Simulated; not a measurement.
Input file for the program: FCI/cc-pVDZ on CH2 (SMILES [CH2]), 2S+1 = 3, a point of a bond scan (R = 1.887 Å).

Input:
```yaml
crystal:
  periodic: [false, false, false]
  atoms:
    - {symbol: C, position_ang: [-0.00036081, 0.10309191, 0.00000000]}
    - {symbol: H, position_ang: [-1.74130470, -0.62465336, 0.00000000]}
    - {symbol: H, position_ang: [0.99735074, -0.30578891, 0.00000000]}
basis:
  gaussian:
    orbitals: cc-pVDZ
magnetization: {spin_polarized: false, initial_magnetization: 2}
correlation: {method: fci, electrons: outside_noble_gas}
```

Q: What total energy does the run end on?

A: -38.9255 hartree.
